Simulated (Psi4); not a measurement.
# DSD-PBEP86/cc-pVDZ (density fitting for correlation) run of C2H4Cl2 (SMILES CC(Cl)Cl)

Aim: the vertical ionisation energy of C2H4Cl2 at DSD-PBEP86/cc-pVDZ (density fitting for correlation), from 2 runs. 

The calculation is run with Psi4 1.11.

1 further run of the same task is left out (set aside as unsound or not needed).

## (1) The structure to begin with

C2H4Cl2: 8 atoms, total charge 0, spin state singlet. SMILES: `CC(Cl)Cl`. The coordinates come from a PBE0-D4/def2-TZVP relaxation.

Bond lengths: C1–C2 1.504 Å, C2–Cl3 1.777 Å, C2–Cl4 1.777 Å, C1–H5 1.090 Å, C1–H6 1.091 Å, C1–H7 1.091 Å, C2–H8 1.087 Å. Some angles: C1–C2–Cl3 110.8°, C1–C2–Cl4 110.8°, Cl3–C2–Cl4 110.4°, C1–C2–H8 112.5°, Cl3–C2–H8 106.0°, Cl4–C2–H8 106.0°, C2–C1–H5 110.4°, C2–C1–H6 109.6°, C2–C1–H7 109.6°, H5–C1–H6 109.0°.

## (2) The energy at DSD-PBEP86/cc-pVDZ (density fitting for correlation)

The input, calc.dat:

```
memory 2.2 GB

molecule molecule1 {
  0 1
  C      0.213020     0.798120    -0.002120
  C     -0.185930    -0.645420     0.131760
  Cl     1.107800    -1.715690    -0.450970
  Cl    -1.697540    -0.967710    -0.745710
  H      0.389570     1.047800    -1.048450
  H     -0.583060     1.435840     0.385990
  H      1.127130     0.979860     0.565730
  H     -0.370980    -0.932790     1.163760
  symmetry c1
  no_reorient
  no_com
}

set globals {
  basis cc-pVDZ
  puream true
  e_convergence 1e-09
  d_convergence 1e-08
  scf_type pk
  dft_radial_points 99
  dft_spherical_points 590
  num_frozen_docc 12
}

e = energy("dsd-pbep86")
```

Launch:

```console
$ psi4 calc.dat calc.out -n 1
```

calc.out:

```text
[...]
  Running in c1 symmetry.
[...]
  Nuclear repulsion =  209.822857765772625
[...]
  Multiplicity = 1
[...]
  Nalpha       = 25
  Nbeta        = 25
[...]
    Number of basis functions: 84
[...]
   @RKS iter   1:  -997.80693351952004   -1.65937e-01   4.12504e-03 ADIIS/DIIS
[...]
   @RKS iter  11:  -997.87590120806772   -1.70530e-12   3.67778e-09 DIIS
[...]
    Orbital Energies [Eh]
    ---------------------
    Doubly Occupied:
       1A   -103.682899     2A   -103.682898     3A    -10.995366
       4A    -10.886360     5A    -10.184297     6A    -10.184269
       7A     -7.749935     8A     -7.749934     9A     -7.744108
      10A     -7.744107    11A     -7.743975    12A     -7.743974
      13A     -1.107591    14A     -1.003651    15A     -0.925792
      16A     -0.763965    17A     -0.612784    18A     -0.580118
      19A     -0.551088    20A     -0.500557    21A     -0.491301
      22A     -0.421946    23A     -0.418135    24A     -0.397172
      25A     -0.394576
[...]
  @RKS Final Energy:  -997.87590120806772
   => Energetics <=
    Nuclear Repulsion Energy =            209.8228577657726248
    One-Electron Energy =               -1793.0017849776277217
    Two-Electron Energy =                 604.8474096483838593
    DFT Exchange-Correlation Energy =     -19.5443836445965005
    Empirical Dispersion Energy =           0.0000000000000000
    VV10 Nonlocal Energy =                  0.0000000000000000
    Total Energy =                       -997.8759012080677167
[...]
 Multipole Moments:
 ------------------------------------------------------------------------------------
     Multipole            Electronic (a.u.)      Nuclear  (a.u.)        Total (a.u.)
 ------------------------------------------------------------------------------------
 L = 1.  Multiply by 2.5417464519 to convert [e a0] to [Debye]
 Dipole X            :         17.6973346          -17.5751711            0.1221636
 Dipole Y            :         80.3676214          -79.6914326            0.6761889
 Dipole Z            :         35.5107269          -34.9574578            0.5532691
 Magnitude           :                                                    0.8821916
[...]
```

Run time: 22 s. Hardware: 1 thread of AMD EPYC 7R43 (Zen 3), shared host; peak memory 1.4 GiB.

## (3) The doublet cation

The input, run.py:

```python
import psi4

psi4.set_memory(2200000000)
psi4.set_num_threads(1)
psi4.core.set_output_file('c2h4cl2.out', False)

geom = psi4.geometry("""
1 2
C
C 1 1.503627
Cl 2 1.777298 1 110.84227
Cl 2 1.777298 1 110.84208 3 -122.91601
H 1 1.090099 2 110.3849 4 -61.4606
H 1 1.091357 5 109.00453 2 -120.45437
H 1 1.091366 5 109.00346 6 -119.09256
H 2 1.087129 1 112.54827 5 179.99766
symmetry c1
""")

options = {'reference': 'uks', 'puream': True, 'e_convergence': 1e-09, 'd_convergence': 1e-08, 'scf_type': 'pk', 'dft_radial_points': 99, 'dft_spherical_points': 590, 'num_frozen_docc': 12, 'maxiter': 100}
psi4.set_options(options)

e = psi4.energy("dsd-pbep86/cc-pVDZ", molecule=geom)
print(f'dsd-pbep86/cc-pVDZ energy: {e:.10f} Eh')
```

Launch:

```console
$ python run.py
```

c2h4cl2.out:

```text
[...]
  Running in c1 symmetry.
[...]
  Nuclear repulsion =  209.822871830091458
[...]
  Multiplicity = 2
[...]
  Nalpha       = 25
  Nbeta        = 24
[...]
    Number of basis functions: 84
[...]
   @UKS iter   1:  -997.38462926765294    2.56368e-01   4.30833e-03 DIIS/ADIIS
[...]
   @UKS iter  22:  -997.46326923529898   -1.13687e-12   7.17239e-09 DIIS
[...]
   @S^2 Observed:                7.574340929E-01
[...]
    Orbital Energies [Eh]
    ---------------------
    Alpha Occupied:
       1A   -103.972493     2A   -103.972490     3A    -11.247795
       4A    -11.097262     5A    -10.471314     6A    -10.471283
       7A     -8.039944     8A     -8.039940     9A     -8.034338
      10A     -8.034335    11A     -8.028272    12A     -8.028269
      13A     -1.375562    14A     -1.283702    15A     -1.161737
      16A     -1.008835    17A     -0.860088    18A     -0.819313
      19A     -0.791835    20A     -0.725470    21A     -0.716579
      22A     -0.694450    23A     -0.679900    24A     -0.674193
      25A     -0.655602
    Alpha Virtual:
[...]
  @UKS Final Energy:  -997.46326923529898
   => Energetics <=
    Nuclear Repulsion Energy =            209.8228718300914579
    One-Electron Energy =               -1780.0736997752328534
    Two-Electron Energy =                 592.2200989073098754
    DFT Exchange-Correlation Energy =     -19.4325401974676240
    Empirical Dispersion Energy =           0.0000000000000000
    VV10 Nonlocal Energy =                  0.0000000000000000
    Total Energy =                       -997.4632692352989807
[...]
 Multipole Moments:
 ------------------------------------------------------------------------------------
     Multipole            Electronic (a.u.)      Nuclear  (a.u.)        Total (a.u.)
 ------------------------------------------------------------------------------------
 L = 1.  Multiply by 2.5417464519 to convert [e a0] to [Debye]
 Dipole X            :         -2.4668498            3.0480507            0.5812009
 Dipole Y            :         -1.3417337            1.6578260            0.3160923
 Dipole Z            :          5.8806677           -6.4488755           -0.5682078
 Magnitude           :                                                    0.8721060
[...]
```

On the terminal:

```text
dsd-pbep86/cc-pVDZ energy: -997.7651966647 Eh
```

Wall time 41 s (1 thread of AMD EPYC 7R43 (Zen 3), shared host); peak memory 1.4 GiB.

## (4) Outcome

At DSD-PBEP86/cc-pVDZ (density fitting for correlation), 12 core orbitals frozen:

| quantity | value |
| --- | --- |
| singlet C2H4Cl2: total energy | -998.17193 Eh |
| singlet C2H4Cl2: HOMO energy (SCF part's orbitals) | -10.74 eV |
| singlet C2H4Cl2: LUMO energy (SCF part's orbitals) | 2.80 eV |
| singlet C2H4Cl2: HOMO–LUMO gap (SCF part's orbitals) | 13.54 eV |
| doublet cation: total energy | -997.76520 Eh |
| doublet cation: HOMO energy (SCF part's orbitals) (highest over α and β) | -15.89 eV |
| doublet cation: LUMO energy (SCF part's orbitals) (lowest over α and β) | -11.65 eV |
| doublet cation: ⟨S²⟩ | 0.757 |
| vertical ionisation energy (to the doublet cation) | 11.068 eV |

What this shows: Removing an electron at fixed nuclei costs 11.07 eV (1068 kJ/mol). The negative HOMO energy of the first species, 10.74 eV, lies 0.33 eV below that difference.
